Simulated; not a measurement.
A structure relaxed at PBE0-D4/def2-TZVP, charge 0, multiplicity 1:

| atom | x (Å) | y (Å) | z (Å) |
| --- | --- | --- | --- |
| C1 | 0.7343 | -1.5517 | 0.7941 |
| C2 | 0.3529 | -0.4816 | 0.4112 |
| C3 | -0.0959 | 0.8026 | -0.0976 |
| O4 | -0.2651 | 0.8293 | -1.4604 |
| Cl5 | -1.6299 | 1.2510 | 0.7779 |
| H6 | 1.0709 | -2.4997 | 1.1429 |
| H7 | 0.6034 | 1.5975 | 0.1571 |
| H8 | -0.7706 | 0.0526 | -1.7252 |

**Question.** Give its formula and SMILES.

**Answer.** C3H3ClO, `C#CC(O)Cl`.

**Question.** Summarise the bond lengths by kind.

**Answer.** 2 × C–C 1.199 to 1.452 Å; 2 × C–H 1.065 to 1.089 Å; 1 × C–O 1.374 Å; 1 × C–Cl 1.822 Å; 1 × H–O 0.964 Å.

Results of the Gaussian-basis code of the program.

Wall-clock time of a run on this molecule: PBE0-D4/def2-TZVP vibrational analysis, 2.2 min. It ran on 2 threads of Arm Neoverse V2. Shared host; development build.
